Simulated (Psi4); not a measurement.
# P2H4 (diphosphine): BCCD/pcseg-1 (sfX2C, Cholesky decomposition)

Aim: the energy difference between two shapes of P2H4 (diphosphine) at BCCD/pcseg-1 (sfX2C, Cholesky decomposition), from 2 runs. 

The calculation is run with Psi4 1.11.

### 1 The system as given

The species is P2H4 (6 atoms), meant as a singlet with charge 0. SMILES: `PP`. The coordinates come from a PBE0-D4/def2-TZVP relaxation. This is one conformer, not always the lowest.

Bond lengths: P1–P2 2.227 Å, P1–H3 1.422 Å, P1–H4 1.422 Å, P2–H5 1.422 Å, P2–H6 1.422 Å. Angles: P1–P2–H5 93.6°, P1–P2–H6 93.6°, P2–P1–H3 93.6°, P2–P1–H4 93.6°, H5–P2–H6 92.0°, H3–P1–H4 92.0°.

### 2 The energy at BCCD/pcseg-1 (sfX2C, Cholesky decomposition)

Input file h4p2.dat:

```
memory 1600 mb

molecule system {
  0 1
  P      0.365100    -1.048800    -0.082300
  P     -0.365200     1.049100     0.078100
  H     -0.497000    -1.521600     0.945000
  H     -0.572100    -1.392900    -1.094900
  H      0.502800     1.524600    -0.942900
  H      0.566400     1.389600     1.097000
  no_reorient
  no_com
}

set globals {
  scf_type cd
  freeze_core true
  relativistic x2c
}

energy("bccd/pcseg-1")
print_variables()
```

Launch:

```
psi4 h4p2.dat h4p2.out -n 1
```

h4p2.out:

```text
[...]
  Running in c1 symmetry.
[...]
  Nuclear repulsion =   88.619053933149516
[...]
  Multiplicity = 1
[...]
  Nalpha       = 17
  Nbeta        = 17
[...]
    Number of basis functions: 56
[...]
    WARNING: The X2C and Dirac Hamiltonians have substatially different eigenvalues!
             This is probably caused by the recontraction of the basis set.
[...]
   @RHF iter   1:  -685.17420259206074   -3.60429e-01   3.28104e-03 DIIS/ADIIS
[...]
   @RHF iter  10:  -685.21684546738936   -3.29692e-12   3.40404e-09 DIIS
[...]
    Orbital Energies [Eh]
    ---------------------
    Doubly Occupied:
       1A    -80.170671     2A    -80.170661     3A     -7.531300
       4A     -7.531150     5A     -5.399410     6A     -5.399381
       7A     -5.399339     8A     -5.399123     9A     -5.397822
      10A     -5.397720    11A     -0.910005    12A     -0.781863
      13A     -0.556051    14A     -0.500800    15A     -0.462597
      16A     -0.451085    17A     -0.343355
[...]
  @RHF Final Energy:  -685.21684546738936
   => Energetics <=
    Nuclear Repulsion Energy =             88.6190539331495160
    One-Electron Energy =               -1124.0671337475555447
    Two-Electron Energy =                 350.2312343470168230
    Total Energy =                       -685.2168454673892484
[...]
 Multipole Moments:
 ------------------------------------------------------------------------------------
     Multipole            Electronic (a.u.)      Nuclear  (a.u.)        Total (a.u.)
 ------------------------------------------------------------------------------------
 L = 1.  Multiply by 2.5417464519 to convert [e a0] to [Debye]
 Dipole X            :          0.0026818           -0.0026456            0.0000361
 Dipole Y            :         -0.0080427            0.0079368           -0.0001059
 Dipole Z            :          0.1124725           -0.1111159            0.0013566
 Magnitude           :                                                    0.0013612
[...]
      * MP2 total energy                      = -685.451694160334341
[...]
      * CCSD total energy                     = -685.495053774365829
[...]
      * MP2 total energy                      = -685.455535742785059
[...]
      * CCSD total energy                     = -685.494855990290034
[...]
      * MP2 total energy                      = -685.455550239003628
[...]
      * CCSD total energy                     = -685.494853598227564
[...]
```

It took 18 s on 1 thread of AMD EPYC 7R43 (Zen 3), shared host; peak memory 0.27 GiB.

### 3 The distorted shape

Input file input.inp:

```
memory 1600 mb

molecule molecule1 {
  P      0.384978    -1.048188    -0.087631
  P     -0.365001     1.016533     0.105259
  H     -0.478023    -1.508434     0.941289
  H     -0.568403    -1.409383    -1.085605
  H      0.499238     1.521923    -0.916025
  H      0.560057     1.373092     1.088766
  no_reorient
  no_com
}

set globals {
  scf_type cd
  freeze_core true
  relativistic x2c
}

e_tot, wfn = energy("bccd/pcseg-1", return_wfn=True)
```

Launch:

```
psi4 -i input.inp -o input.out -n 1
```

input.out:

```text
[...]
  Running in c1 symmetry.
[...]
  Nuclear repulsion =   89.325001849683574
[...]
  Multiplicity = 1
[...]
  Nalpha       = 17
  Nbeta        = 17
[...]
    Number of basis functions: 56
[...]
    WARNING: The X2C and Dirac Hamiltonians have substatially different eigenvalues!
             This is probably caused by the recontraction of the basis set.
[...]
   @RHF iter   1:  -685.17287160739625   -3.24124e-01   3.29059e-03 ADIIS/DIIS
[...]
   @RHF iter  10:  -685.21566568848857   -2.38742e-12   4.57855e-09 DIIS
[...]
    Orbital Energies [Eh]
    ---------------------
    Doubly Occupied:
       1A    -80.169876     2A    -80.167857     3A     -7.530824
       4A     -7.529382     5A     -5.398912     6A     -5.398869
       7A     -5.397539     8A     -5.397473     9A     -5.397267
      10A     -5.395906    11A     -0.914467    12A     -0.782146
      13A     -0.556061    14A     -0.498867    15A     -0.464793
      16A     -0.453768    17A     -0.343883
[...]
  @RHF Final Energy:  -685.21566568848857
   => Energetics <=
    Nuclear Repulsion Energy =             89.3250018496835736
    One-Electron Energy =               -1125.4855573989523236
    Two-Electron Energy =                 350.9448898607801652
    Total Energy =                       -685.2156656884885706
[...]
 Multipole Moments:
 ------------------------------------------------------------------------------------
     Multipole            Electronic (a.u.)      Nuclear  (a.u.)        Total (a.u.)
 ------------------------------------------------------------------------------------
 L = 1.  Multiply by 2.5417464519 to convert [e a0] to [Debye]
 Dipole X            :         -0.5813105            0.5905848            0.0092743
 Dipole Y            :          0.9403643           -0.9403787           -0.0000145
 Dipole Z            :         -0.5394795            0.5533968            0.0139174
 Magnitude           :                                                    0.0167244
[...]
      * MP2 total energy                      = -685.450803545541362
[...]
      * CCSD total energy                     = -685.493999731650774
[...]
      * MP2 total energy                      = -685.454615469460123
[...]
      * CCSD total energy                     = -685.493797334270425
[...]
      * MP2 total energy                      = -685.454629597656663
[...]
      * CCSD total energy                     = -685.493795006237178
[...]
```

It took 18 s on 1 thread of AMD EPYC 7R43 (Zen 3), shared host; peak memory 0.28 GiB.

### 4 Results


| quantity | value |
| --- | --- |
| first shape: total energy | -685.49485 Eh |
| first shape: HOMO energy (Hartree–Fock orbitals) | -9.34 eV |
| first shape: LUMO energy (Hartree–Fock orbitals) | 2.88 eV |
| first shape: HOMO–LUMO gap (Hartree–Fock orbitals) | 12.23 eV |
| first shape: correlation energy (10 core orbitals frozen) | -278.0 mEh |
| distorted shape: total energy | -685.49380 Eh |
| distorted shape: HOMO energy (Hartree–Fock orbitals) | -9.36 eV |
| distorted shape: LUMO energy (Hartree–Fock orbitals) | 2.96 eV |
| distorted shape: HOMO–LUMO gap (Hartree–Fock orbitals) | 12.32 eV |
| distorted shape: correlation energy (10 core orbitals frozen) | -278.1 mEh |
| energy change with the atoms displaced | 0.029 eV |

**Reading.** With the atoms displaced the energy rises by 0.03 eV (2.8 kJ/mol). The first shape isn't relaxed at this level, so the change isn't measured from a minimum.
